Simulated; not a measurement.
Input (CCSD(T)/def2-QZVPPD):
A basis named .json is the Basis Set Exchange file of that set.

Input:
```yaml
crystal:
  periodic: [false, false, false]
  atoms:
    - {symbol: Ba, position_ang: [0.00000000, 0.00000000, 0.00000000]}
basis:
  gaussian:
    orbitals: def2-QZVPPD.json
magnetization: {spin_polarized: true, initial_magnetization: 2}
correlation: {method: ccsd_t, electrons: outside_noble_gas}
scf: {lower_state_search: full}
```

Output:

```
Functional definition: HF
integrals: 0.04 GiB planned
439 factors; integrals over basis functions are off by at most 1.6e-4 eV
mean field: 0.09 GiB planned
mean field evaluation 1: about -681.9017 eV, gradient 1.6e0 eV
mean field evaluation 2: about -681.9097 eV, gradient 1.6e0 eV
mean field evaluation 4: about -682.0692 eV, gradient 4.2e-1 eV
mean field evaluation 8: about -682.0841 eV, gradient 2.5e-2 eV
mean field evaluation 16: about -682.0840 eV, gradient 2.8e-1 eV
mean field evaluation 32: about -682.0849 eV, gradient 2.0e-2 eV
mean field evaluation 64: about -682.0840 eV, gradient 1.5e-4 eV
mean field evaluation 96: about -682.0729 eV, gradient 1.7e-6 eV
mean field evaluation 128: about -682.0847 eV, gradient 1.6e-2 eV
mean field evaluation 160: about -682.0843 eV, gradient 1.4e-1 eV
mean field evaluation 192: about -682.0849 eV, gradient 2.3e-4 eV
mean field evaluation 224: about -682.0829 eV, gradient 3.4e-1 eV
mean field evaluation 256: about -682.0727 eV, gradient 1.7e-6 eV
mean field evaluation 288: about -658.2109 eV, gradient 1.4e1 eV
mean field evaluation 320: about -682.0726 eV, gradient 1.5e-1 eV
mean field evaluation 352: about -682.0840 eV, gradient 8.5e-3 eV
mean field evaluation 384: about -682.0727 eV, gradient 1.2e-3 eV
mean field evaluation 416: about -682.0776 eV, gradient 2.5e-1 eV
mean field evaluation 448: about -682.0779 eV, gradient 2.6e-2 eV
mean field evaluation 480: about -682.0817 eV, gradient 2.0e-2 eV
mean field evaluation 512: about -680.5096 eV, gradient 2.3e0 eV
mean field evaluation 544: about -680.5413 eV, gradient 3.1e-3 eV
mean field evaluation 576: about -680.4710 eV, gradient 2.0e-4 eV
mean field evaluation 608: about -680.5306 eV, gradient 1.0e-1 eV
mean field evaluation 640: about -680.4591 eV, gradient 6.7e-2 eV
mean field evaluation 672: about -680.4507 eV, gradient 1.5e-1 eV
mean field evaluation 704: about -680.4551 eV, gradient 5.8e-2 eV
mean field evaluation 736: about -680.4838 eV, gradient 1.7e-1 eV
mean field evaluation 768: about -680.4604 eV, gradient 3.1e-1 eV
mean field evaluation 800: about -680.4616 eV, gradient 4.7e-2 eV
mean field evaluation 832: about -680.4717 eV, gradient 9.8e-2 eV
mean field evaluation 864: about -680.4585 eV, gradient 2.0e-2 eV
mean field evaluation 896: about -679.9582 eV, gradient 1.7e-1 eV
mean field evaluation 928: about -682.0840 eV, gradient 4.4e-3 eV
mean field evaluation 960: about -682.0725 eV, gradient 6.9e-2 eV
mean field evaluation 992: about -682.0727 eV, gradient 1.3e-3 eV
mean field evaluation 1024: about -680.4604 eV, gradient 1.0e-1 eV
mean field evaluation 1056: about -680.5413 eV, gradient 3.8e-4 eV
mean field evaluation 1088: about -682.0611 eV, gradient 1.2e-1 eV
mean field -682.08488954 eV, -25.0661573570 hartree, gradient 1.5e-6 eV, S^2 2.000785; 34 other end points of the search recorded, 0 dependent functions left out
determinant -682.08488954 eV, -25.0661573570 hartree, with singles and doubles -682.18840782 eV, -25.0699615834 hartree
determinant -682.08404912 eV, -25.0661264719 hartree, with singles and doubles -682.17602386 eV, -25.0695064814 hartree
determinant -682.07285537 eV, -25.0657151091 hartree, with singles and doubles -682.23879849 eV, -25.0718134064 hartree
determinant -682.07276192 eV, -25.0657116749 hartree, with singles and doubles -682.23938338 eV, -25.0718349007 hartree
determinant -682.07266676 eV, -25.0657081780 hartree, with singles and doubles -682.24129924 eV, -25.0719053075 hartree
determinant -680.54132688 eV, -25.0094324752 hartree, with singles and doubles -680.71501395 eV, -25.0158153574 hartree
determinant -680.47500683 eV, -25.0069952586 hartree, with singles and doubles -680.62817577 eV, -25.0126241131 hartree
determinant -680.47099705 eV, -25.0068479019 hartree, with singles and doubles -680.61865276 eV, -25.0122741491 hartree
determinant -680.46150819 eV, -25.0064991928 hartree, with singles and doubles -680.61965117 eV, -25.0123108398 hartree
determinant -680.45863080 eV, -25.0063934506 hartree, with singles and doubles -680.63052590 eV, -25.0127104789 hartree
determinant -680.44910823 eV, -25.0060435026 hartree, with singles and doubles -680.65748999 eV, -25.0137013911 hartree
determinant -680.06330966 eV, -24.9918656665 hartree, with singles and doubles -680.56927466 eV, -25.0104595374 hartree
determinant -679.54471669 eV, -24.9728077263 hartree, with singles and doubles -680.03355919 eV, -24.9907723568 hartree
determinant -682.08488954 eV, -25.0661573570 hartree, with singles and doubles -682.19957343 eV, -25.0703719119 hartree
determinant -682.08404912 eV, -25.0661264719 hartree, with singles and doubles -682.17866286 eV, -25.0696034628 hartree
determinant -682.07285537 eV, -25.0657151091 hartree, with singles and doubles -682.23951056 eV, -25.0718395746 hartree
determinant -682.07276192 eV, -25.0657116749 hartree, with singles and doubles -682.23962901 eV, -25.0718439276 hartree
determinant -682.07266676 eV, -25.0657081780 hartree, with singles and doubles -682.23974996 eV, -25.0718483724 hartree
4 core orbitals not correlated
reference -682.07266676 eV, -25.0657081780 hartree; 2, 0 occupied and 54, 56 virtual orbitals, 439 factors
second order -0.09427162 eV of doubles, -0.00000000 eV of singles
coupled cluster: 0.13 GiB planned
cycle   1  -0.16708292 eV  change    2.8e-7 eV  update   2.6e-6
cycle   2  -0.16708261 eV  change    3.2e-7 eV  update   1.9e-6
perturbative correction 0.00000000 eV, 0.0000000000 hartree
Total energy: -682.23974937 eV, -25.0718483506 hartree
```
